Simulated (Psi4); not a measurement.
# BH3F− (SMILES [BH3-]F): wB97M-V/def2-TZVPD (density fitting with def2-universal-jkfit, sweep point 3)

What is the vertical ionisation energy of BH3F− at wB97M-V/def2-TZVPD (density fitting with def2-universal-jkfit, sweep point 3)? 

Program for the calculation: Psi4 1.11.

2 further runs of the same task are left out: 2 set aside as unsound or not needed.

**1. Starting point**

BH3F−: 5 atoms, total charge -1, spin state singlet. As SMILES, `[BH3-]F`. The coordinates come from a GFN2-xTB relaxation.

Bond lengths: B1–F2 1.447 Å, B1–H3 1.227 Å, B1–H4 1.228 Å, B1–H5 1.228 Å. Angles: F2–B1–H3 108.4°, F2–B1–H4 108.4°, F2–B1–H5 108.4°, H3–B1–H4 110.7°, H3–B1–H5 110.5°, H4–B1–H5 110.5°.

**2. A single-point energy at wB97M-V/def2-TZVPD (density fitting with def2-universal-jkfit, sweep point 3)**

input.inp reads:

```
memory 1.6 GB

molecule mol {
  -1 1
  B     -0.035750     0.029280    -0.033890
  F      0.855550    -0.717910     0.826970
  H     -1.067340     0.264210     0.588100
  H     -0.274560    -0.651290    -1.027540
  H      0.522090     1.075700    -0.353640
  symmetry c1
}

set globals {
  puream               true
  scf_type             df
  dft_radial_points    99
  dft_spherical_points 590
  df_basis_scf         def2-universal-jkfit
}

energy("wb97m-v/def2-TZVPD")
```

Run with:

```bash
$ psi4 -n 1 input.inp input.out
```

input.out:

```text
[...]
  Running in c1 symmetry.
[...]
  Nuclear repulsion =   30.284623548232830
[...]
  Multiplicity = 1
[...]
  Nalpha       = 9
  Nbeta        = 9
[...]
    Number of basis functions: 104
[...]
   @DF-RKS iter   1:  -126.43456760139044   -6.79333e-01   4.75658e-03 DIIS/ADIIS
[...]
   @DF-RKS iter   7:  -126.56021572868048   -3.62881e-07   9.14724e-07 DIIS
[...]
    Orbital Energies [Eh]
    ---------------------
    Doubly Occupied:
       1A    -24.611703     2A     -6.641917     3A     -1.032430
       4A     -0.400066     5A     -0.287123     6A     -0.287049
       7A     -0.276377     8A     -0.144884     9A     -0.144597
[...]
  @DF-RKS Final Energy:  -126.56021572868048
   => Energetics <=
    Nuclear Repulsion Energy =             30.2846235482328296
    One-Electron Energy =                -239.0628651390657069
    Two-Electron Energy =                  93.3690212009098559
    DFT Exchange-Correlation Energy =     -11.2249995344562485
    Empirical Dispersion Energy =           0.0000000000000000
    VV10 Nonlocal Energy =                  0.0740041956987739
    Total Energy =                       -126.5602157286804754
[...]
 Multipole Moments:
 ------------------------------------------------------------------------------------
     Multipole            Electronic (a.u.)      Nuclear  (a.u.)        Total (a.u.)
 ------------------------------------------------------------------------------------
 L = 1.  Multiply by 2.5417464519 to convert [e a0] to [Debye]
 Dipole X            :          2.5640728           -1.9581879            0.6058850
 Dipole Y            :         -2.1543760            1.6446980           -0.5096780
 Dipole Z            :          2.4813303           -1.8942086            0.5871217
 Magnitude           :                                                    0.9856877
[...]
```

It took 76 s on 1 thread of Intel Xeon Platinum 8259CL at 2.50GHz (Skylake/Cascade Lake), shared host; peak memory 1.3 GiB.

**3. Doublet neutral BH3F**

bfh3.inp reads:

```
memory 1600 MB

molecule molecule1 {
  0 2
  B     -0.035750     0.029280    -0.033890
  F      0.855550    -0.717910     0.826970
  H     -1.067340     0.264210     0.588100
  H     -0.274560    -0.651290    -1.027540
  H      0.522090     1.075700    -0.353640
  symmetry c1
}

set globals {
  basis def2-TZVPD
  reference uks
  puream true
  scf_type df
  dft_radial_points 99
  dft_spherical_points 590
  df_basis_scf def2-universal-jkfit
  maxiter 150
}

e_tot, wfn = energy('wb97m-v', return_wfn=True)
print_variables()
```

Run with:

```bash
$ psi4 -i bfh3.inp -o bfh3.out -n 1
```

bfh3.out:

```text
[...]
  Running in c1 symmetry.
[...]
  Nuclear repulsion =   30.284623548232830
[...]
  Multiplicity = 2
[...]
  Nalpha       = 9
  Nbeta        = 8
[...]
    Number of basis functions: 104
[...]
   @DF-UKS iter   1:  -126.36467152305138   -6.09436e-01   2.76600e-03 DIIS/ADIIS
[...]
   @DF-UKS iter  17:  -126.40286211099558   -3.66148e-08   2.10490e-07 DIIS
[...]
   @S^2 Observed:                7.547129125E-01
[...]
    Orbital Energies [Eh]
    ---------------------
    Alpha Occupied:
       1A    -24.925565     2A     -6.944991     3A     -1.332670
       4A     -0.703424     5A     -0.600390     6A     -0.575447
       7A     -0.574580     8A     -0.469799     9A     -0.430717
    Alpha Virtual:
      10A      0.026571    11A      0.068016    12A      0.098048
      13A      0.099927    14A      0.117713    15A      0.121939
      16A      0.123680    17A      0.146496    18A      0.149695
      19A      0.177840    20A      0.213259    21A      0.215788
      22A      0.217454    23A      0.259175    24A      0.266650
      25A      0.267300    26A      0.306017    27A      0.318996
[...]
  @DF-UKS Final Energy:  -126.40286211099558
   => Energetics <=
    Nuclear Repulsion Energy =             30.2846235482328296
    One-Electron Energy =                -234.0158000798181490
    Two-Electron Energy =                  88.3189813587002845
    DFT Exchange-Correlation Energy =     -11.0615436932937108
    Empirical Dispersion Energy =           0.0000000000000000
    VV10 Nonlocal Energy =                  0.0708767551831781
    Total Energy =                       -126.4028621109955850
[...]
 Multipole Moments:
 ------------------------------------------------------------------------------------
     Multipole            Electronic (a.u.)      Nuclear  (a.u.)        Total (a.u.)
 ------------------------------------------------------------------------------------
 L = 1.  Multiply by 2.5417464519 to convert [e a0] to [Debye]
 Dipole X            :          1.8598927           -1.9581879           -0.0982952
 Dipole Y            :         -1.1774820            1.6446980            0.4672160
 Dipole Z            :          1.5725574           -1.8942086           -0.3216512
 Magnitude           :                                                    0.5756841
[...]
```

Run time: 2.8 min. Hardware: 1 thread of Intel Xeon Platinum 8259CL at 2.50GHz (Skylake/Cascade Lake), shared host; peak memory 1.3 GiB.

**4. Results**

At wB97M-V/def2-TZVPD (density fitting with def2-universal-jkfit, sweep point 3):

| quantity | value |
| --- | --- |
| singlet BH3F−: total energy | -126.56022 Eh |
| singlet BH3F−: HOMO energy | -3.93 eV |
| singlet BH3F−: LUMO energy | 4.48 eV |
| singlet BH3F−: HOMO–LUMO gap (to an unbound level, set by the basis) | 8.41 eV |
| doublet neutral BH3F: total energy | -126.40286 Eh |
| doublet neutral BH3F: dipole moment | 1.46 D |
| doublet neutral BH3F: HOMO energy (highest over α and β) | -11.21 eV |
| doublet neutral BH3F: LUMO energy (lowest over α and β) | -4.68 eV |
| doublet neutral BH3F: ⟨S²⟩ | 0.755 |
| vertical detachment energy (to the doublet neutral) | 4.282 eV |

**Reading.** The vertical ionisation energy comes to 4.28 eV (413 kJ/mol). The negative HOMO energy of the first species, 3.93 eV, lies 0.35 eV below that difference.
